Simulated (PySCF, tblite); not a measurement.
System: H3ClFGe (anion, charge -1), singlet: backside substitution at Ge, threefold axis kept. Scanned: Ge-F distance and Ge-Cl distance. Other coordinates (H-Ge-Cl angle, Ge-H length) were minimised at B3LYP/def2-SVPD.

Computed with: GFN2-xTB, 300 K electronic temperature (tblite); RHF/aug-cc-pVDZ, density fitting (PySCF); wB97X-V/aug-cc-pVDZ, density fitting (PySCF).

Energies in kcal/mol at chosen points (x: Ge-F distance (Å); y: Ge-Cl distance (Å)), relative to x = 1.84, y = 2.61:

```json
[
 {"method": "GFN2-xTB", "(1.64, 2.61)": "7.0", "(2.45, 3.67)": "40.5", "(3.31, 4.75)": "95.1", "(2.11, 2.81)": "7.1", "(2.96, 2.81)": "44.4", "(3.31, 3.67)": "83.6", "(2.68, 2.16)": "18.9"},
 {"method": "RHF", "(1.64, 2.61)": "12.0", "(2.45, 3.67)": "46.4", "(3.31, 4.75)": "106.0", "(2.11, 2.81)": "9.7", "(2.96, 2.81)": "49.7", "(3.31, 3.67)": "88.1", "(2.68, 2.16)": "32.7"},
 {"method": "wB97X-V", "(1.64, 2.61)": "14.7", "(2.45, 3.67)": "46.4", "(3.31, 4.75)": "106.9", "(2.11, 2.81)": "8.6", "(2.96, 2.81)": "47.6", "(3.31, 3.67)": "88.3", "(2.68, 2.16)": "28.1"}
]
```
